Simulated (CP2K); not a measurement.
# H3O+ (oxonium): PBE0-D3(0)/pcseg-1 (admm exchange DEFAULT, admm type ADMM1, ngrids 5)

What is the energy change on altering one bond length of H3O+ (oxonium) at PBE0-D3(0)/pcseg-1 (admm exchange DEFAULT, admm type ADMM1, ngrids 5)? 

The calculation is run with CP2K 2026.2.

2 further runs of the same task are left out: 2 set aside as unsound or not needed.

**1. The structure to begin with**

The species is H3O+ (4 atoms), meant as a singlet with charge +1. SMILES: `[OH3+]`. Geometry: relaxed at PBE0-D4/def2-TZVP.

Bond lengths: O1–H2 0.978 Å, O1–H3 0.978 Å, O1–H4 0.978 Å. Angles: H2–O1–H3 113.0°, H2–O1–H4 113.0°, H3–O1–H4 113.0°.

**2. Energy and gradient at PBE0-D3(0)/pcseg-1 (admm exchange DEFAULT, admm type ADMM1, ngrids 5)**

qs.inp reads:

```
&GLOBAL
  PROJECT_NAME qs
  RUN_TYPE ENERGY_FORCE
  PRINT_LEVEL MEDIUM
&END

&FORCE_EVAL
  METHOD QUICKSTEP
  &DFT
    BASIS_SET_FILE_NAME ./pcseg_1.basis
    BASIS_SET_FILE_NAME BASIS_ADMM_ae
    POTENTIAL_FILE_NAME POTENTIAL
    CHARGE 1
    &QS
      METHOD GAPW
      EPS_DEFAULT 1.0E-10
    &END
    &MGRID
      CUTOFF 250
      REL_CUTOFF 50
      NGRIDS 5
    &END
    &POISSON
      PERIODIC NONE
      POISSON_SOLVER MULTIPOLE
    &END
    &SCF
      SCF_GUESS ATOMIC
      EPS_SCF 1.0E-06
      MAX_SCF 40
      &OT
        MINIMIZER DIIS
        PRECONDITIONER FULL_ALL
      &END
      &OUTER_SCF
        EPS_SCF 1.0E-06
        MAX_SCF 8
      &END
    &END
    &XC
      &XC_FUNCTIONAL
        &PBE
          SCALE_X 0.75
          SCALE_C 1.0
        &END
      &END
      &HF
        FRACTION 0.25
        &SCREENING
          EPS_SCHWARZ 1.0E-09
        &END
        &MEMORY
          MAX_MEMORY 1050
        &END
      &END
      &VDW_POTENTIAL
        POTENTIAL_TYPE PAIR_POTENTIAL
        &PAIR_POTENTIAL
          TYPE DFTD3
          PARAMETER_FILE_NAME dftd3.dat
          REFERENCE_FUNCTIONAL PBE0
          R_CUTOFF 15
        &END
      &END
    &END
    &AUXILIARY_DENSITY_MATRIX_METHOD
      ADMM_TYPE ADMM1
      EXCH_CORRECTION_FUNC DEFAULT
    &END
    &PRINT
      &MOMENTS
        PERIODIC F
        REFERENCE COM
        MAX_MOMENT 1
      &END
      &MO_CUBES
        NLUMO 1
        NHOMO -1
        WRITE_CUBE F
      &END
      &HIRSHFELD OFF
      &END
    &END
  &END
  &SUBSYS
    &CELL
      ABC 7.6 8.4 8.6
      PERIODIC NONE
    &END
    &COORD
      O      0.181970    -0.056700    -0.052760
      H      0.219060     0.918440     0.015140
      H     -0.408890    -0.368290    -0.767380
      H      0.007860    -0.493450     0.805020
    &END
    &TOPOLOGY
      &CENTER_COORDINATES
      &END
    &END
    &KIND O
      BASIS_SET ORB pcseg-1
      BASIS_SET AUX_FIT admm-1
      POTENTIAL ALL
    &END
    &KIND H
      BASIS_SET ORB pcseg-1
      BASIS_SET AUX_FIT admm-1
      POTENTIAL ALL
    &END
  &END
  &PRINT
    &FORCES ON
    &END
  &END
&END
```

On the command line:

```bash
$ OMP_NUM_THREADS=1 cp2k.psmp qs.inp > qs.out
```

Log:

```text
CP2K| version string:                                       CP2K version 2026.2
[...]
 GLOBAL| Method name                                                        CP2K
[...]
 GLOBAL| Run type                                                   ENERGY_FORCE
[...]
 DFT| Spin restricted Kohn-Sham (RKS) calculation                            RKS
 DFT| Multiplicity                                                             1
[...]
 DFT| Charge                                                                   1
[...]
 FUNCTIONAL| PBE:
[...]
 QS| Method:                                                                GAPW
[...]
 QS| Density cutoff [a.u.]:                                                125.0
[...]
 QS| Relative density cutoff [a.u.]:                                        25.0
[...]
                             - Atoms:                                          4
[...]
                             - Spherical basis functions:                     29
[...]
 Number of electrons:                                                         10
[...]
     1 OT DIIS     0.15E+00    0.5     0.41136376       -72.2902376106 -7.23E+01
[...]
    37 OT DIIS     0.15E+00    0.4     0.00000057       -76.6010212470 -9.76E-11
  *** SCF run converged in    37 steps ***
[...]
  Overlap energy of the core charge distribution:               0.00000008234522
  Self energy of the core charge distribution:                -77.14154210447671
  Core Hamiltonian energy:                                     -5.08392892794345
  Hartree energy:                                              22.57749728491415
  Exchange-correlation energy:                                 -3.34529833194040
  Hartree-Fock Exchange energy:                                -2.21263918153713
  Dispersion energy:                                           -0.00002195306072
[...]
                     Mulliken Population Analysis
 #  Atom  Element  Kind  Atomic population                           Net charge
       1     O        1          8.083334                             -0.083334
       2     H        2          0.638864                              0.361136
       3     H        2          0.638897                              0.361103
       4     H        2          0.638905                              0.361095
 # Total charge                             10.000000                  1.000000
[...]
  Dipole moment [Debye]
    X= -0.1520871E+01 Y=  0.4742188E+00 Z=  0.4405247E+00  Total=      1.6528747
[...]
 HOMO - LUMO gap [eV] :   13.889427
[...]
 ENERGY| Total FORCE_EVAL ( QS ) energy [hartree]            -76.601021247004695
 FORCES| Atomic forces [hartree/bohr]
 FORCES|   Atom     x               y               z               |f|
 FORCES|      1  6.52203428E-03 -1.75511481E-03 -2.53129610E-03   7.21282324E-03
 FORCES|      2 -1.35156726E-04  6.86094372E-03  5.86071728E-04   6.88725607E-03
 FORCES|      3 -4.47042886E-03 -2.02462364E-03 -4.85584796E-03   6.90384635E-03
 FORCES|      4 -1.59015994E-03 -2.89203316E-03  6.07360860E-03   6.91239364E-03
 FORCES| Sum     3.26288754E-04  1.89172104E-04 -7.27463724E-04
 FORCES| Total atomic force                                       8.19422910E-04
[...]
```

Wall time 18 s (1 thread of Arm Neoverse V2, shared host); peak memory 0.37 GiB.

**3. The distorted shape at the same level**

job.inp reads:

```
&GLOBAL
 PROJECT_NAME job
 RUN_TYPE ENERGY_FORCE
 PRINT_LEVEL MEDIUM
&END GLOBAL

&FORCE_EVAL
 METHOD QUICKSTEP
 &DFT
  BASIS_SET_FILE_NAME ./pcseg_1.basis
  BASIS_SET_FILE_NAME BASIS_ADMM_ae
  POTENTIAL_FILE_NAME POTENTIAL
  CHARGE 1
  MULTIPLICITY 1
  # Quickstep
  &QS
   METHOD GAPW
   EPS_DEFAULT 1.0E-10
  &END QS
  &MGRID
   CUTOFF 250
   REL_CUTOFF 50
   NGRIDS 5
  &END MGRID
  # isolated system
  &POISSON
   PERIODIC NONE
   POISSON_SOLVER MULTIPOLE
  &END POISSON
  &SCF
   SCF_GUESS ATOMIC
   EPS_SCF 1.0E-06
   MAX_SCF 40
   &OT ON
    MINIMIZER DIIS
    PRECONDITIONER FULL_ALL
   &END OT
   &OUTER_SCF
    EPS_SCF 1.0E-06
    MAX_SCF 8
   &END OUTER_SCF
  &END SCF
  # exchange and correlation
  &XC
   &XC_FUNCTIONAL
    &PBE
     SCALE_X 0.75
     SCALE_C 1.0
    &END PBE
   &END XC_FUNCTIONAL
   # exact exchange
   &HF
    FRACTION 0.25
    &SCREENING
     EPS_SCHWARZ 1.0E-09
     SCREEN_ON_INITIAL_P F
    &END SCREENING
    &INTERACTION_POTENTIAL
     POTENTIAL_TYPE COULOMB
    &END INTERACTION_POTENTIAL
    &MEMORY
     MAX_MEMORY 1050
    &END MEMORY
   &END HF
   &VDW_POTENTIAL
    POTENTIAL_TYPE PAIR_POTENTIAL
    &PAIR_POTENTIAL
     TYPE DFTD3
     PARAMETER_FILE_NAME dftd3.dat
     REFERENCE_FUNCTIONAL PBE0
     R_CUTOFF 15
    &END PAIR_POTENTIAL
   &END VDW_POTENTIAL
  &END XC
  &AUXILIARY_DENSITY_MATRIX_METHOD
   ADMM_TYPE ADMM1
   EXCH_CORRECTION_FUNC DEFAULT
  &END AUXILIARY_DENSITY_MATRIX_METHOD
  # extra output
  &PRINT
   &MOMENTS
    PERIODIC F
    REFERENCE COM
    MAX_MOMENT 1
   &END MOMENTS
   &MO_CUBES
    NLUMO 1
    NHOMO -1
    WRITE_CUBE F
   &END MO_CUBES
   &HIRSHFELD OFF
   &END HIRSHFELD
  &END PRINT
 &END DFT
 # structure
 &SUBSYS
  &CELL
   ABC [angstrom] 8 8.5 9
   PERIODIC NONE
  &END CELL
  &COORD
   O      0.536469     0.130245     0.375991
   H      0.573559     1.105385     0.443891
   H     -0.408890    -0.368290    -0.767380
   H      0.362359    -0.306505     1.233771
  &END COORD
  &TOPOLOGY
   &CENTER_COORDINATES
   &END CENTER_COORDINATES
  &END TOPOLOGY
  &KIND O
   BASIS_SET ORB pcseg-1
   BASIS_SET AUX_FIT admm-1
   POTENTIAL ALL
  &END KIND
  &KIND H
   BASIS_SET ORB pcseg-1
   BASIS_SET AUX_FIT admm-1
   POTENTIAL ALL
  &END KIND
 &END SUBSYS
 &PRINT
  &FORCES ON
  &END FORCES
 &END PRINT
&END FORCE_EVAL
```

On the command line:

```bash
$ OMP_NUM_THREADS=1 cp2k.psmp -i job.inp > job.out 2>&1
```

Log, shortened:

```text
CP2K| version string:                                       CP2K version 2026.2
[...]
 GLOBAL| Method name                                                        CP2K
[...]
 GLOBAL| Run type                                                   ENERGY_FORCE
[...]
 DFT| Spin restricted Kohn-Sham (RKS) calculation                            RKS
 DFT| Multiplicity                                                             1
[...]
 DFT| Charge                                                                   1
[...]
 FUNCTIONAL| PBE:
[...]
 QS| Method:                                                                GAPW
[...]
 QS| Density cutoff [a.u.]:                                                125.0
[...]
 QS| Relative density cutoff [a.u.]:                                        25.0
[...]
                             - Atoms:                                          4
[...]
                             - Spherical basis functions:                     29
[...]
 Number of electrons:                                                         10
[...]
     1 OT DIIS     0.15E+00    0.6     0.35599487       -72.9816794604 -7.30E+01
[...]
    37 OT DIIS     0.15E+00    0.5     0.00000094       -76.5073658560 -2.76E-10
  *** SCF run converged in    37 steps ***
[...]
  Overlap energy of the core charge distribution:               0.00000005490291
  Self energy of the core charge distribution:                -77.14154210447671
  Core Hamiltonian energy:                                     -5.44106191862800
  Hartree energy:                                              22.90638199857569
  Exchange-correlation energy:                                 -3.25389192437061
  Hartree-Fock Exchange energy:                                -2.17881259223290
  Dispersion energy:                                           -0.00019626697228
[...]
                     Mulliken Population Analysis
 #  Atom  Element  Kind  Atomic population                           Net charge
       1     O        1          8.307276                             -0.307276
       2     H        2          0.650283                              0.349717
       3     H        2          0.392126                              0.607874
[...]
  Dipole moment [Debye]
    X= -0.2664738E+01 Y= -0.1893020E+00 Z= -0.1050719E+01  Total=      2.8706569
[...]
 HOMO - LUMO gap [eV] :    7.747383
[...]
 ENERGY| Total FORCE_EVAL ( QS ) energy [hartree]            -76.507365856030475
[...]
```

Run time: 22 s. Hardware: 1 thread of Arm Neoverse V2, shared host; peak memory 0.41 GiB.

**4. Results**

Level: PBE0-D3(0)/pcseg-1 (admm exchange DEFAULT, admm type ADMM1, ngrids 5).

| quantity | value |
| --- | --- |
| first shape: total energy | -76.60102 Eh |
| first shape: HOMO energy | -20.81 eV |
| first shape: LUMO energy | -6.92 eV |
| first shape: HOMO–LUMO gap | 13.89 eV |
| first shape: dispersion energy | -0.06 kJ/mol |
| first shape: largest force on an atom | 0.371 eV/Å |
| distorted shape: total energy | -76.50737 Eh |
| distorted shape: HOMO energy | -19.07 eV |
| distorted shape: LUMO energy | -11.32 eV |
| distorted shape: HOMO–LUMO gap | 7.75 eV |
| distorted shape: dispersion energy | -0.52 kJ/mol |
| distorted shape: largest force on an atom | 4.809 eV/Å |
| energy change with the O1–H3 bond stretched from 0.978 to 1.565 Å | 2.548 eV |

What this shows: With the O1–H3 bond stretched from 0.978 to 1.565 Å the energy rises by 2.55 eV (246 kJ/mol). The first shape isn't relaxed at this level, so the change isn't measured from a minimum. The largest force (first shape) is 0.37 eV/Å: the shape isn't a stationary point for this species at this level.
